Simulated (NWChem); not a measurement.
# triplet C5H7N: levels of theory compared

Wanted: a comparison of 3 runs (UHF/cc-pVDZ, USVWN5/cc-pVDZ, UMP2/cc-pVDZ) of triplet C5H7N. 

The calculation is run with NWChem 7.3.0.

## (1) The molecule

C5H7N has 13 atoms, charge 0, and is taken as a triplet. As SMILES of the parent species, `Cc1cc[nH]c1`. Geometry: relaxed at PBE0-D4/def2-TZVP. That shape belongs to the parent species and isn't relaxed for this state.

Bond lengths: C1–C2 1.490 Å, C2–C3 1.421 Å, C3–C4 1.371 Å, C4–N5 1.361 Å, C2–C6 1.373 Å, N5–C6 1.366 Å, C1–H7 1.094 Å, C1–H8 1.094 Å, C1–H9 1.092 Å, C3–H10 1.080 Å, C4–H11 1.078 Å, N5–H12 1.003 Å, C6–H13 1.079 Å. Some angles: C1–C2–C3 126.9°, C1–C2–C6 126.6°, C3–C2–C6 106.5°, C2–C3–C4 107.8°, C3–C4–N5 107.7°, C4–N5–C6 109.7°, C2–C6–N5 108.3°, C2–C1–H7 111.6°, C2–C1–H8 111.6°, C2–C1–H9 111.1°.

## (2) A single-point energy at UHF/cc-pVDZ (run 1)

The input, job.nw:

```
start job
title "C5H7N hf"
memory stack 880 mb heap 220 mb global 1100 mb

geometry units angstrom noautosym nocenter noautoz
 C    -0.454960   -0.682720    1.762210
 C    -0.106710   -0.158560    0.411770
 C     0.548260   -0.862120   -0.634670
 C     0.671020   -0.009580   -1.700840
 N     0.117470    1.181760   -1.343300
 C    -0.357450    1.103910   -0.065170
 H     0.435410   -1.003690    2.310490
 H    -1.123260   -1.546220    1.697970
 H    -0.956020    0.079100    2.362490
 H     0.891120   -1.885340   -0.603750
 H     1.105180   -0.156940   -2.676610
 H     0.065780    1.993740   -1.929300
 H    -0.835840    1.946680    0.408690
end

basis spherical bse
 C library cc-pVDZ
 N library cc-pVDZ
 H library cc-pVDZ
end

scf
 triplet
 uhf
 thresh 1e-08
 maxiter 80
 noprint "final vectors analysis"
end

task scf energy
```

Started as:

```bash
$ nwchem job.nw > job.out
```

What it wrote:

```text
Northwest Computational Chemistry Package (NWChem) 7.3.0
             --------------------------------------------------------

           Job information
           ---------------

    nwchem branch   = 7.3.0
    use scalapack   = T
    input           = job.nw
    prefix          = job.
    data base       = ./job.db
    status          = startup
    nproc           =        1

           Memory information
           ------------------

[... 5 lines left out ...]
    hardfail = no
[... 145 lines left out ...]
 Total energy =    -250.639412
[... 8 lines left out ...]
         Quadratically convergent UHF
[... 20 lines left out ...]
       Final UHF  results
[... 4 lines left out ...]
      Two electron energy =    304.667572912792
[... 46 lines left out ...]
          Final beta eigenvalues
[... 91 lines left out ...]
       Multipole analysis of the density wrt the origin
       ------------------------------------------------

     L   x y z        total         alpha         beta         nuclear
     -   - - -        -----         -----         ----         -------
     0   0 0 0     -0.000000    -23.000000    -21.000000     44.000000

     1   1 0 0     -0.018630     -1.938558     -2.248089      4.168017
[... 8 lines of this table left out ...]
     2   0 0 2    -24.060181   -155.183091   -144.924223    276.047133

 Task  times  cpu:      183.1s     wall:      183.1s
 Total times  cpu:      183.1s     wall:      183.1s
```

Wall time 3.1 min (1 thread of Intel Xeon 6975P-C (Granite Rapids), shared host); peak memory 0.099 GiB.

## (3) A single-point energy at USVWN5/cc-pVDZ (run 2)

The input, input.nw:

```
start input
memory 2200 mb
charge 0

geometry units angstroms noautosym nocenter noautoz
  C    -0.454960   -0.682720    1.762210
  C    -0.106710   -0.158560    0.411770
  C     0.548260   -0.862120   -0.634670
  C     0.671020   -0.009580   -1.700840
  N     0.117470    1.181760   -1.343300
  C    -0.357450    1.103910   -0.065170
  H     0.435410   -1.003690    2.310490
  H    -1.123260   -1.546220    1.697970
  H    -0.956020    0.079100    2.362490
  H     0.891120   -1.885340   -0.603750
  H     1.105180   -0.156940   -2.676610
  H     0.065780    1.993740   -1.929300
  H    -0.835840    1.946680    0.408690
end

basis "ao basis" spherical bse
  * library cc-pVDZ
end

dft
  xc slater vwn_5
  mult 3
  grid fine
  convergence energy 1e-08
  iterations 100
  mulliken
  print low
end

task dft
```

Started as:

```bash
$ nwchem input.nw > input.out
```

What it wrote:

```text
Northwest Computational Chemistry Package (NWChem) 7.3.0
             --------------------------------------------------------

           Job information
           ---------------

    nwchem branch   = 7.3.0
    use scalapack   = T
    input           = input.nw
    prefix          = input.
    data base       = ./input.db
    status          = startup
    nproc           =        1

           Memory information
           ------------------

[... 5 lines left out ...]
    hardfail = no
[... 35 lines left out ...]
            Nuclear Dipole moment (a.u.)
[... 126 lines left out ...]
         Total DFT energy =     -247.070879210324
[... 1 line left out ...]
           Coulomb energy =      340.408430819777
[... 1 line left out ...]
 Nuclear repulsion energy =      222.043857792908
[... 45 lines left out ...]
    Atom       Charge   Shell Charges
 -----------   ------   -------------------------------------------------------
    1 C    6     0.01   0.00 -0.00 -0.00 -0.00 -0.00  0.01
    2 C    6     0.24   0.00  0.00  0.00  0.14  0.06  0.04
    3 C    6     0.13   0.00 -0.00  0.00  0.06  0.04  0.04
[... 9 lines of this table left out ...]
   13 H    1     0.01  -0.01 -0.01  0.03

     --------------------------
     Expectation value of S2:
     --------------------------
      <S2> =      2.0028 (Exact =     2.0000)

 Task  times  cpu:       50.1s     wall:       50.1s
 Total times  cpu:       50.1s     wall:       50.1s
```

Wall time 51 s (1 thread of Intel Xeon 6975P-C (Granite Rapids), shared host); peak memory 0.12 GiB.

## (4) A single-point energy at UMP2/cc-pVDZ (run 3)

The input, c5h7n.nw:

```
start c5h7n
title "C5H7N energy"
memory 2200 mb
geometry units atomic noautosym nocenter noautoz
  C     -0.85974980    -1.29015382     3.33009427
  C     -0.20165267    -0.29963497     0.77813253
  C      1.03606125    -1.62917069    -1.19935248
  C      1.26804402    -0.01810358    -3.21412178
  N      0.22198613     2.23320275    -2.53846910
  C     -0.67548260     2.08608757    -0.12315345
  H      0.82280565    -1.89669921     4.36619331
  H     -2.12265377    -2.92193233     3.20869827
  H     -1.80661597     0.14947734     4.46445907
  H      1.68397274    -3.56277625    -1.14092215
  H      2.08848752    -0.29657362    -5.05805984
  H      0.12430618     3.76762256    -3.64584861
  H     -1.57950868     3.67869205     0.77231217
end
basis spherical bse
  * library cc-pVDZ
end
scf
  triplet
  uhf
  thresh 1e-08
  maxiter 80
end
mp2
  freeze core 6
  tight
end
task mp2 energy
```

Started as:

```bash
$ nwchem c5h7n.nw > c5h7n.out
```

What it wrote:

```text
Northwest Computational Chemistry Package (NWChem) 7.3.0
             --------------------------------------------------------

           Job information
           ---------------

    nwchem branch   = 7.3.0
    use scalapack   = T
    input           = c5h7n.nw
    prefix          = c5h7n.
    data base       = ./c5h7n.db
    status          = startup
    nproc           =        1

           Memory information
           ------------------

[... 5 lines left out ...]
    hardfail = no
[... 35 lines left out ...]
            Nuclear Dipole moment (a.u.)
[... 114 lines left out ...]
 2-e energy   =     296.881365
[... 17 lines left out ...]
  ga_iter_lsolve: convergence stagnant ... aborting solve
[... 13 lines left out ...]
      One electron energy =   -774.445586776049
[... 9 lines left out ...]
          Final alpha eigenvalues
[... 317 lines left out ...]
                     UHF Final Beta Molecular Orbital Analysis
[... 357 lines left out ...]
          ---------------------------------------------------
                    Spin Component Scaled (SCS) MP2
          Same spin pairs                     -0.198050044894
          Same spin scaling factor             0.333333333333
          Opposite spin pairs                 -0.573525400568
          Opposite spin scaling fact.          1.200000000000
          SCS-MP2 correlation energy          -0.754247162313
          Total SCS-MP2 energy              -248.488434669206
          ---------------------------------------------------

 -----------------------
 Task  times  cpu:      196.3s     wall:      196.3s
 Total times  cpu:      196.4s     wall:      196.4s
```

Run time: 3.3 min. Hardware: 1 thread of Intel Xeon 6975P-C (Granite Rapids), shared host; peak memory 0.53 GiB.

## (5) The series

```csv
run,level,SCF iteration cap,module,integration grid,energy (Eh),⟨S²⟩,wall time
1,UHF/cc-pVDZ,80,scf,–,-247.734187,2.220,3.1 min
2,USVWN5/cc-pVDZ,100,dft,fine,-247.070879,2.003,51 s
3,UMP2/cc-pVDZ,80,mp2,–,-248.505763,2.220,3.3 min
```

## (6) Outcome

| quantity | value |
| --- | --- |
| run 3: total energy | -248.50576 Eh |
| run 3: HOMO energy (Hartree–Fock orbitals) (highest over α and β) | -4.07 eV |
| run 3: LUMO energy (Hartree–Fock orbitals) (lowest over α and β) | 2.06 eV |
| run 3: correlation energy (6 core orbitals frozen) | -771.6 mEh |
| run 3: ⟨S²⟩ | 2.220 |

**Reading.** Spin contamination: run 1 ⟨S²⟩ = 2.22, run 3 ⟨S²⟩ = 2.22. All runs together took 7.2 min, the longest 3.3 min.
